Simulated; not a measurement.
**C2H2O2: rigid scan of one bond length, by script**

How does the energy of C2H2O2 change as one bond is stretched? Wanted for C2H2O2: a rigid scan of one bond length. SMILES: OC1=CO1.

Program: an electronic-structure code, driven from Python. Level of theory: PBE0+D4/6-31G*. These are calculated values, not measurements.

## 1. The system

Bond lengths: O1–C2 1.244 Å, C2–C3 1.261 Å, C2–O4 1.331 Å, C3–O4 1.290 Å, O1–H5 1.006 Å, C3–H6 1.077 Å. Angles: O1–C2–C3 156.2°, O1–C2–O4 144.0°, C3–C2–O4 59.6°, C2–O1–H5 108.8°, C2–C3–O4 62.9°, C2–C3–H6 159.0°, O4–C3–H6 138.0°, C2–O4–C3 57.5°.

The script reads c2h2o2.xyz:

```xyz
6

O    -0.58250    0.99940   -0.89280
C    -0.09730    0.14390   -0.13170
C     0.71280   -0.31970    0.71560
O    -0.16200   -1.13510    0.23160
H    -1.37420    0.59860   -1.36750
H     1.54540   -0.35110    1.39870
```

## 2. The script

Contents of run_scan.py:

```python
"""Stretching a bond of C2H2O2, the rest held rigid."""

from dataclasses import dataclass

import dft as az
import matplotlib.pyplot as plt
import numpy as np


@dataclass(frozen=True)
class Settings:
    basis: str = "6-31G*"
    functional: str = "PBE0"
    vdw: str = "d4"


opts = Settings()


def main() -> None:
    geometry = az.Crystal.molecule_from_extxyz("c2h2o2.xyz")

    symbols = [site.symbol for site in geometry.cartesian_sites]
    start = np.array([site.position_ang for site in geometry.cartesian_sites])
    axis = (start[0] - start[1]) / np.linalg.norm(start[0] - start[1])
    moving = [0, 4]
    lengths, energies = [1.094, 1.144, 1.194, 1.244, 1.293, 1.343, 1.393, 1.467], []
    for length in lengths:
        xyz = start.copy()
        xyz[moving] += (length - np.linalg.norm(start[0] - start[1])) * axis
        point = az.Crystal.molecule()
        for symbol, place in zip(symbols, xyz):
            point = point.atom(symbol, place.tolist())
        calc = (
            point.calculation()
            .basis(gaussian=opts.basis)
            .functional(opts.functional, dispersion=opts.vdw)
        )
        r = calc.run(threads=1).report
        energies.append(r["free_energy_ev"])
        print(f"r = {length:6.3f} A  E = {energies[-1]:.5f} eV  <S^2> = {abs(r['mean_field']['state']['spin_squared']):.3f}")

    # quartic fit about the minimum
    fit = np.polynomial.Polynomial.fit(lengths, np.array(energies) - min(energies), 4).convert()
    roots = [r.real for r in fit.deriv().roots() if abs(r.imag) < 1e-9 and fit.deriv(2)(r.real) > 0]
    r_e = min(roots, key=lambda r: abs(r - lengths[int(np.argmin(energies))]))
    print(f"minimum of the fit at {r_e:.4f} A, force constant {fit.deriv(2)(r_e):.2f} eV/A^2")
    plt.figure(figsize=(4.5, 3))
    plt.plot(lengths, np.array(energies) - min(energies), "o-")
    plt.xlabel("bond length (A)")
    plt.ylabel("E - E(min) (eV)")
    plt.tight_layout()
    plt.savefig("scan.png", dpi=100)


if __name__ == "__main__":
    main()
```

## 3. The input behind the calls

The package turns the script's settings into the engine's input (first run):

```yaml
crystal:
  periodic: [false, false, false]
  atoms:
    - { symbol: O, position_ang: [-0.5241280696785807, 0.896479170671941, -0.8012359518391752] }
    - { symbol: C, position_ang: [-0.0973, 0.1439, -0.1317] }
    - { symbol: C, position_ang: [0.7128, -0.3197, 0.7156] }
    - { symbol: O, position_ang: [-0.162, -1.1351, 0.2316] }
    - { symbol: H, position_ang: [-1.315828069678581, 0.4956791706719411, -1.275935951839175] }
    - { symbol: H, position_ang: [1.5454, -0.3511, 1.3987] }
basis:
  gaussian:
    orbitals: "6-31G*"
hamiltonian:
  xc: pbe0
  dispersion: d4
```

## 4. Running it

Launch:

```
> python run_scan.py
```

Log:

```text
r =  1.094 A  E = -6185.52112 eV  <S^2> = 0.000
r =  1.144 A  E = -6186.48700 eV  <S^2> = 0.000
r =  1.194 A  E = -6187.09362 eV  <S^2> = 0.000
r =  1.244 A  E = -6187.43214 eV  <S^2> = 0.000
r =  1.293 A  E = -6187.57033 eV  <S^2> = 0.000
r =  1.343 A  E = -6187.56551 eV  <S^2> = 0.000
r =  1.393 A  E = -6187.45312 eV  <S^2> = 0.000
r =  1.467 A  E = -6187.15247 eV  <S^2> = 0.000
minimum of the fit at 1.3152 A, force constant 49.97 eV/A^2
```

Wall time 9.8 s (1 thread of Arm Neoverse V2, shared host); peak memory 0.22 GiB.

## 5. What changed from run to run

The engine's inputs for some of the other runs:

Run 4, against run 1:

```diff
@@ -4 +4 @@
-    - { symbol: O, position_ang: [-0.5241280696785807, 0.896479170671941, -0.8012359518391752] }
+    - { symbol: O, position_ang: [-0.5826511139672343, 0.9996664427019146, -0.8930370421279104] }
@@ -8 +8 @@
-    - { symbol: H, position_ang: [-1.315828069678581, 0.4956791706719411, -1.275935951839175] }
+    - { symbol: H, position_ang: [-1.3743511139672344, 0.5988664427019147, -1.3677370421279103] }
```

Run 5, against run 1:

```diff
@@ -4 +4 @@
-    - { symbol: O, position_ang: [-0.5241280696785807, 0.896479170671941, -0.8012359518391752] }
+    - { symbol: O, position_ang: [-0.6017686417681946, 1.0333742848983727, -0.9230253982888971] }
@@ -8 +8 @@
-    - { symbol: H, position_ang: [-1.315828069678581, 0.4956791706719411, -1.275935951839175] }
+    - { symbol: H, position_ang: [-1.3934686417681945, 0.6325742848983726, -1.397725398288897] }
```

Run 8, against run 1:

```diff
@@ -4 +4 @@
-    - { symbol: O, position_ang: [-0.5241280696785807, 0.896479170671941, -0.8012359518391752] }
+    - { symbol: O, position_ang: [-0.6696553731430328, 1.153071520453142, -1.0295146630238299] }
@@ -8 +8 @@
-    - { symbol: H, position_ang: [-1.315828069678581, 0.4956791706719411, -1.275935951839175] }
+    - { symbol: H, position_ang: [-1.4613553731430329, 0.7522715204531422, -1.5042146630238298] }
```

Lines on the test bed's own set-up are left out of the output.

## 6. The runs side by side

One row for each of the 8 runs:

| run | distance (Å) | energy from run 5 (eV) | SCF cycles | CPU time (s) |
| --- | --- | --- | --- | --- |
| 1 | 1.09 | 2.0492 | 18 | 1.1 |
| 2 | 1.14 | 1.0833 | 18 | 1.1 |
| 3 | 1.19 | 0.4767 | 16 | 1.1 |
| 4 | 1.24 | 0.1382 | 16 | 1.1 |
| 5 | 1.29 | 0.0000 | 16 | 1.1 |
| 6 | 1.34 | 0.0048 | 16 | 1.1 |
| 7 | 1.39 | 0.1172 | 16 | 1.1 |
| 8 | 1.47 | 0.4179 | 17 | 1.1 |

## 7. Results

| quantity | value |
| --- | --- |
| bond length at the fit's minimum | 1.3152 Å |
| runs compared | 8 |
| range of energy | 2.049 eV |
| lowest point, distance (Å) | 1.29 |

In words: The curve has its lowest point inside the range, at 1.29. The ends stand 2.05 and 0.418 eV above it. The distance scanned is the script's pair 1, 0. The rest of the molecule is held rigid at a force-field or estimated start geometry, and the basis set is modest; single-reference methods fail as a bond breaks. The orbitals are restricted, so S² is zero by construction. Toward dissociation an unrestricted state lies under the restricted one, by 1 to 2 eV or more.
